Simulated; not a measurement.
## Counterpoise correction, worked out

The pair of C2H6O (SMILES CCO, atoms 1–9) and C2H6S (SMILES CSC, atoms 10–18), both closed shells, in one local arrangement (a lower one may exist), relaxed at PBE0-D4/def2-TZVP:

| atom | x (Å) | y (Å) | z (Å) |
| --- | --- | --- | --- |
| C1 | 0.2946 | -0.9094 | -2.3583 |
| C2 | -0.5418 | 0.1221 | -1.6352 |
| O3 | 0.2412 | 1.1631 | -1.0725 |
| H4 | -0.3368 | -1.7128 | -2.7464 |
| H5 | 1.0320 | -1.3484 | -1.6827 |
| H6 | 0.8268 | -0.4669 | -3.2066 |
| H7 | -1.0595 | -0.3381 | -0.7907 |
| H8 | -1.3034 | 0.5377 | -2.3088 |
| H9 | 0.7222 | 1.5967 | -1.7820 |
| C10 | -1.0997 | 0.9234 | 2.1403 |
| S11 | -0.6617 | -0.8171 | 2.0470 |
| C12 | 1.1063 | -0.6535 | 1.7698 |
| H13 | -0.6228 | 1.4008 | 2.9988 |
| H14 | -2.1816 | 0.9777 | 2.2668 |
| H15 | -0.8167 | 1.4403 | 1.2217 |
| H16 | 1.5962 | -0.1932 | 2.6305 |
| H17 | 1.5072 | -1.6590 | 1.6363 |
| H18 | 1.2976 | -0.0636 | 0.8718 |

Basis: def2-TZVPPD; cores frozen in the correlated methods.

MP2 total energies in eV:

| system | geometry | basis functions | energy |
| --- | --- | --- | --- |
| pair | pair | all | -17200.33792 |
| C2H6O | as in the pair | all (partner as ghosts) | -4211.05556 |
| C2H6S | as in the pair | all (partner as ghosts) | -12989.12074 |
| C2H6O | as in the pair | its own | -4211.03909 |
| C2H6S | as in the pair | its own | -12989.09784 |
| C2H6O | free (PBE0-D4 minimum) | its own | -4211.03777 |
| C2H6S | free (PBE0-D4 minimum) | its own | -12989.09879 |

(1) Work out the interaction energy with and without the counterpoise correction, the superposition error, and the binding energy from the relaxed fragments.

T1 diagnostic: at most 0.010.

Results:

(1) Without correction: -17200.33792 − (-4211.03909) − (-12989.09784) = -0.20099 eV.
With correction (each fragment in the whole basis): -17200.33792 − (-4211.05556) − (-12989.12074) = -0.16162 eV = -3.73 kcal/mol.
The superposition error is the difference, 0.03937 eV, 20 % of the uncorrected value: each fragment borrows its partner's functions.
Deformation from the free shapes: -0.00132 eV for C2H6O and 0.00095 eV for C2H6S (a small negative value is possible, since the free shapes are minima of another method).
Binding energy from relaxed fragments: -0.16162 + (-0.00132) + 0.00095 = -0.16199 eV = -3.74 kcal/mol (electronic, without zero-point energy; negative means bound). For comparison, the corrected interaction energy by CCSD(T) at an estimated basis limit (MP2 extrapolated from triple and quadruple zeta, plus CCSD(T) − MP2 in triple zeta) is -0.170 eV.

For scale, one of the runs: CCSD(T)/def2-TZVPPD, 443 basis functions, launched by `dft run in.yaml --threads 2 --pin off --events-out ev --progress --plain --max-ram 22528MiB --backend cuda --devices 0, --max-vram 18GiB`. Hardware: 2 CPU threads of an AMD EPYC 7R13 and a share of one NVIDIA H100, shared host. Wall time 19 s; peak host memory 2.2 GiB.
